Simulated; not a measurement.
# C2H4O3: harmonic frequencies at the relaxed geometry, by script

Wanted for C2H4O3: harmonic frequencies at the relaxed geometry. SMILES: COC(=O)O.

Computed with the Python package of the program. Level of theory: B3LYP/6-31G*.

### 1 The structure

Bond lengths: C1–O2 1.440 Å, O2–C3 1.330 Å, C3–O4 1.210 Å, C3–O5 1.343 Å, C1–H6 1.131 Å, C1–H7 1.046 Å, C1–H8 1.077 Å, O5–H9 1.028 Å. Angles: C1–O2–C3 112.0°, O2–C1–H6 104.4°, O2–C1–H7 112.6°, O2–C1–H8 107.3°, H6–C1–H7 111.5°, H6–C1–H8 105.1°, H7–C1–H8 115.0°, O2–C3–O4 130.3°, O2–C3–O5 109.4°, O4–C3–O5 119.7°, C3–O5–H9 105.6°.

No structure file is read: the coordinates are typed or built in the script.

### 2 Script

The input, freq_c2h4o3.py:

```python
# -*- coding: utf-8 -*-
"""Harmonic frequencies of C2H4O3 at its relaxed geometry."""

import itertools

import dft as az
from ase import Atoms
from ase.data import atomic_numbers, covalent_radii
import numpy as np


def main():
    atoms = Atoms(["C", "O", "C", "O", "O", "H", "H", "H", "H"], positions=[
        (-0.3321, -0.6023, -1.2127),
        (0.0258, 0.597, -0.5012),
        (0.21, 0.3712, 0.7961),
        (0.2026, -0.6665, 1.4176),
        (0.6253, 1.5009, 1.392),
        (-0.5273, -0.2546, -2.2708),
        (0.4199, -1.3286, -1.1798),
        (-1.291, -0.9219, -0.8412),
        (0.7553, 1.2585, 2.3829),
    ])
    system = az.Crystal.molecule_from_ase(atoms)

    job = (
        system.calculation()
        .basis(gaussian="6-31G*")  # atom-centred Gaussian functions
        .functional("b3lyp")
    )
    symbols = [site.symbol for site in system.cartesian_sites]
    start = np.array([site.position_ang for site in system.cartesian_sites], dtype=float)
    def progress(event):
        if event["event"] == "relax_step":
            row = event["data"]
            print(f"step {row['step']:3d}  E = {row['lagrangian_ev']:.6f} eV  largest force component {row['allowed_force_max_ev_ang']:.4f} eV/A")


    report = job.relax(force_tolerance=0.003, max_steps=100).session().plan().execute(on_event=progress).report
    end = np.array(report["positions_ang"])

    # pairs closer than 1.2 times the sum of covalent radii, before or after
    radius = [covalent_radii[atomic_numbers[s]] for s in symbols]
    span = lambda where, i, j: np.linalg.norm(where[i] - where[j])
    bonded = [(i, j) for i, j in itertools.combinations(range(len(symbols)), 2) if min(span(start, i, j), span(end, i, j)) < 1.2 * (radius[i] + radius[j])]
    print("pair        before    after (A)")
    for i, j in bonded:
        print(f"{symbols[i]}{i}-{symbols[j]}{j}".ljust(10), f"{span(start, i, j):8.4f} {span(end, i, j):8.4f}")
    for first, second in list(itertools.combinations(bonded, 2)):
        shared = set(first) & set(second)
        if shared and symbols[(j := shared.pop())] != "H":
            i, k = sorted((set(first) | set(second)) - {j})
            u, v = end[i] - end[j], end[k] - end[j]
            angle = np.degrees(np.arccos(np.clip(u @ v / np.linalg.norm(u) / np.linalg.norm(v), -1, 1)))
            print(f"final angle {symbols[i]}{i}-{symbols[j]}{j}-{symbols[k]}{k}: {angle:.2f} deg")

    # frequencies need a stationary point, so they are taken at the relaxed geometry
    minimum = az.Crystal.molecule()
    for symbol, place in zip(symbols, end):
        minimum = minimum.atom(symbol, place.tolist())
    vibrating = minimum.calculation()
    vibrating = vibrating.basis(gaussian="6-31G*").functional("b3lyp")
    vibrating = vibrating.phonons(temperatures=(200, 600, 100))
    vib = vibrating.run().report["vibrations"]
    sums = vib["harmonic_sums"]
    modes = [m["omega_inv_cm"] for m in sums["modes_at_gamma"] if m["rigid_motion"] == "no"]
    for number, w in enumerate(modes, start=1):
        print(f"mode {number:2d} {w:9.1f} 1/cm {w / 8065.544 * 1000:8.2f} meV")
    print("imaginary modes:", sum(w < 0 for w in modes), " zero-point energy:", round(sums["zero_point_energy_ev"], 4), "eV")
    print("T (K)   F_vib (eV)   S_vib (meV/K)   C_vib (meV/K)")
    for row in zip(sums["temperatures_k"], sums["vibrational_free_energy_ev"], vib["entropy_ev_per_k"], vib["heat_capacity_ev_per_k"]):
        print(f"{row[0]:6.1f} {row[1]:11.4f} {1000 * row[2]:13.4f} {1000 * row[3]:15.4f}")


if __name__ == "__main__":
    main()
```

### 3 The input behind the calls

The package turns the script's settings into the engine's input (first run):

```yaml
crystal:
  periodic: [false, false, false]
  atoms:
    - { symbol: C, position_ang: [-0.3321, -0.6023, -1.2127] }
    - { symbol: O, position_ang: [0.0258, 0.597, -0.5012] }
    - { symbol: C, position_ang: [0.21, 0.3712, 0.7961] }
    - { symbol: O, position_ang: [0.2026, -0.6665, 1.4176] }
    - { symbol: O, position_ang: [0.6253, 1.5009, 1.392] }
    - { symbol: H, position_ang: [-0.5273, -0.2546, -2.2708] }
    - { symbol: H, position_ang: [0.4199, -1.3286, -1.1798] }
    - { symbol: H, position_ang: [-1.291, -0.9219, -0.8412] }
    - { symbol: H, position_ang: [0.7553, 1.2585, 2.3829] }
basis:
  gaussian:
    orbitals: "6-31G*"
hamiltonian:
  xc: b3lyp
relax:
  f_tol: 0.003
  max_steps: 100
```

### 4 Running it

Run with:

```sh
> python freq_c2h4o3.py
```

What it wrote:

```text
step   1  E = -8280.169128 eV  largest force component 2.2864 eV/A
step   2  E = -8280.314838 eV  largest force component 1.7613 eV/A
step   3  E = -8280.138555 eV  largest force component 4.1897 eV/A
step   4  E = -8280.422145 eV  largest force component 0.7675 eV/A
step   5  E = -8280.449025 eV  largest force component 0.1297 eV/A
step   6  E = -8280.449754 eV  largest force component 0.0357 eV/A
step   7  E = -8280.449885 eV  largest force component 0.0139 eV/A
step   8  E = -8280.449907 eV  largest force component 0.0097 eV/A
step   9  E = -8280.449913 eV  largest force component 0.0014 eV/A
pair        before    after (A)
C0-O1        1.4397   1.4369
C0-H5        1.1307   1.0901
C0-H6        1.0460   1.0930
C0-H7        1.0769   1.0930
O1-C2        1.3296   1.3362
C2-O3        1.2096   1.2114
C2-O4        1.3431   1.3479
O4-H8        1.0284   0.9723
final angle O1-C0-H5: 105.26 deg
final angle O1-C0-H6: 110.56 deg
final angle O1-C0-H7: 110.56 deg
final angle C0-O1-C2: 114.60 deg
final angle H5-C0-H6: 110.61 deg
final angle H5-C0-H7: 110.62 deg
final angle H6-C0-H7: 109.20 deg
final angle O1-C2-O3: 126.56 deg
final angle O1-C2-O4: 108.35 deg
final angle O3-C2-O4: 125.10 deg
final angle C2-O4-H8: 105.49 deg
mode  1     118.4 1/cm    14.67 meV
mode  2     176.7 1/cm    21.91 meV
mode  3     295.8 1/cm    36.67 meV
mode  4     524.9 1/cm    65.08 meV
mode  5     567.0 1/cm    70.30 meV
mode  6     667.7 1/cm    82.78 meV
mode  7     786.3 1/cm    97.49 meV
mode  8     917.9 1/cm   113.81 meV
mode  9    1110.5 1/cm   137.69 meV
mode 10    1189.6 1/cm   147.49 meV
mode 11    1225.3 1/cm   151.91 meV
mode 12    1235.8 1/cm   153.22 meV
mode 13    1427.9 1/cm   177.04 meV
mode 14    1505.7 1/cm   186.69 meV
mode 15    1514.0 1/cm   187.72 meV
mode 16    1526.1 1/cm   189.21 meV
mode 17    1850.4 1/cm   229.42 meV
mode 18    3077.6 1/cm   381.57 meV
mode 19    3153.6 1/cm   391.00 meV
mode 20    3186.3 1/cm   395.05 meV
mode 21    3744.2 1/cm   464.22 meV
imaginary modes: 0  zero-point energy: 1.8475 eV
T (K)   F_vib (eV)   S_vib (meV/K)   C_vib (meV/K)
 200.0      1.8291        0.2343          0.3084
 300.0      1.7978        0.3916          0.4807
 400.0      1.7506        0.5537          0.6529
 500.0      1.6871        0.7164          0.8072
 600.0      1.6074        0.8755          0.9376
```

Run time: 1.9 min. Hardware: 1 thread of Arm Neoverse V2, shared host; peak memory 0.24 GiB.

### 5 What changed from run to run

The engine's inputs for the other runs:

Run 2, against run 1:

```diff
@@ -4,9 +4,9 @@
-    - { symbol: C, position_ang: [-0.3321, -0.6023, -1.2127] }
-    - { symbol: O, position_ang: [0.0258, 0.597, -0.5012] }
-    - { symbol: C, position_ang: [0.21, 0.3712, 0.7961] }
-    - { symbol: O, position_ang: [0.2026, -0.6665, 1.4176] }
-    - { symbol: O, position_ang: [0.6253, 1.5009, 1.392] }
-    - { symbol: H, position_ang: [-0.5273, -0.2546, -2.2708] }
-    - { symbol: H, position_ang: [0.4199, -1.3286, -1.1798] }
-    - { symbol: H, position_ang: [-1.291, -0.9219, -0.8412] }
-    - { symbol: H, position_ang: [0.7553, 1.2585, 2.3829] }
+    - { symbol: C, position_ang: [-0.3615984633323164, -0.5712411838582795, -1.2280931412984462] }
+    - { symbol: O, position_ang: [0.03510739027771641, 0.5865921766737157, -0.4753640070629338] }
+    - { symbol: C, position_ang: [0.2557111769899525, 0.3574841017207221, 0.8224347759520203] }
+    - { symbol: O, position_ang: [0.15253259759948465, -0.7048906053917653, 1.3952721482583812] }
+    - { symbol: O, position_ang: [0.6179762539905874, 1.5188928716621806, 1.402718499246629] }
+    - { symbol: H, position_ang: [-0.5021162428196073, -0.21548236352742942, -2.2488544944655255] }
+    - { symbol: H, position_ang: [0.4166163129017459, -1.337915207578127, -1.1915891021942389] }
+    - { symbol: H, position_ang: [-1.2928531821108373, -0.9853401250685813, -0.8331796547798035] }
+    - { symbol: H, position_ang: [0.7671241565032745, 1.3056003353675643, 2.3395549763439174] }
@@ -18,3 +18,5 @@
-relax:
-  f_tol: 0.003
-  max_steps: 100
+phonons:
+  temperatures:
+    t_min: 200.0
+    t_max: 600.0
+    t_step: 100.0
```

### 6 The runs side by side

The 2 runs, in the order started:

| run | kind of run | energy from run 1 (eV) | SCF cycles in all | CPU time (s) |
| --- | --- | --- | --- | --- |
| 1 | relaxation | 0.0000 | 85 | 24 |
| 2 | phonons | 0.0000 | 339 | 92 |

### 7 Path of the relaxation of run 1

Step by step:

```csv
step,energy from step 1 (eV),largest force component (eV/Å)
1,0.0000,2.2864
2,-0.1457,1.7613
3,0.0306,4.1897
4,-0.2530,0.7675
5,-0.2799,0.1297
6,-0.2806,0.0357
7,-0.2808,0.0139
8,-0.2808,0.0097
9,-0.2808,0.0014
```

Step 1 is the start. Step 3 was tried and not accepted.

Before: Bond lengths: C1–O2 1.440 Å, O2–C3 1.330 Å, C3–O4 1.210 Å, C3–O5 1.343 Å, C1–H6 1.131 Å, C1–H7 1.046 Å, C1–H8 1.077 Å, O5–H9 1.028 Å. Angles: C1–O2–C3 112.0°, O2–C1–H6 104.4°, O2–C1–H7 112.6°, O2–C1–H8 107.3°, H6–C1–H7 111.5°, H6–C1–H8 105.1°, H7–C1–H8 115.0°, O2–C3–O4 130.3°, O2–C3–O5 109.4°, O4–C3–O5 119.7°, C3–O5–H9 105.6°.

After: Bond lengths: C1–O2 1.437 Å, O2–C3 1.336 Å, C3–O4 1.211 Å, C3–O5 1.348 Å, C1–H6 1.090 Å, C1–H7 1.093 Å, C1–H8 1.093 Å, O5–H9 0.972 Å. Angles: C1–O2–C3 114.6°, O2–C1–H6 105.3°, O2–C1–H7 110.6°, O2–C1–H8 110.6°, H6–C1–H7 110.6°, H6–C1–H8 110.6°, H7–C1–H8 109.2°, O2–C3–O4 126.6°, O2–C3–O5 108.3°, O4–C3–O5 125.1°, C3–O5–H9 105.5°.

### 8 Vibrations

Frequencies (cm⁻¹; negative: imaginary): 118, 177, 296, 525, 567, 668, 786, 918, 1111, 1190, 1225, 1236, 1428, 1506, 1514, 1526, 1850, 3078, 3154, 3186, 3744.

### 9 What came out

```
                             quantity        value
                        runs compared            2
     moves of the relaxation of run 1            7
               energy gained in run 1     0.281 eV
last largest force component of run 1  0.0014 eV/Å
                    highest frequency    3744 cm⁻¹
                      imaginary modes            0
                    zero-point energy     1.847 eV
```

What this shows: Run 1: The relaxation took 7 moves; the largest shift is 0.067 Å. All frequencies are real, so the geometry is a minimum. The values are harmonic; measured fundamentals also hold anharmonic shifts, mostly downward for stretches. What to keep in mind:
- The frequencies are harmonic and unscaled, in a modest basis.
- b3lyp holds the VWN-RPA fit, as in Gaussian; the form of ORCA and Turbomole is b3lyp5.
- The result belongs to the one conformer reached from this start, and soft torsions count as harmonic oscillators.
